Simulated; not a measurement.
One start relaxed at several levels (unnamed code in 6-31G* (Cartesian d); correlated levels with the program's default frozen cores; the program runs restricted): ammonia (intended: SMILES N), every atom displaced at random, sigma 0.10 A.

```xyz
4

N      0.0226     0.0583     0.2727
H     -0.5124    -0.7441     0.0067
H     -0.3583     0.7889    -0.1282
H      0.8481    -0.1032    -0.1511
```
Charge 0, spin multiplicity 1.

FCI started from a stationary point reached with frozen-core CCSD(T)/6-31G*. Bonds are judged by distance (1.2 times the sum of covalent radii, 1.32 for bridging hydrogen, 1.5 where pieces are held stiffly; atoms across a flat four-ring of two O, N, S or halogen bridges, and doubly bridged s-block atoms, are not joined).

```csv
level,first stationary point,lowering from it (kcal/mol),final structure,point group,N–H bonds (Å),lowest mode (cm⁻¹),"rough cost (core-s, shared machine)"
HF,minimum,0.0,same bonds,C3v,1.003,1209,2
r2SCAN,minimum,0.0,same bonds,C3v,1.019,1121,7
MP2,minimum,0.0,same bonds,C3v,1.017,1162,3
CCSD(T),minimum,0.0,same bonds,C3v,1.022,1183,6
FCI,minimum,0.0,same bonds,C3v,1.022,1182,2000 (from a pre-relaxed start)
```

FCI: Full CI is exact only within this basis and frozen core, and gives the lowest state of the symmetry of its starting determinant.
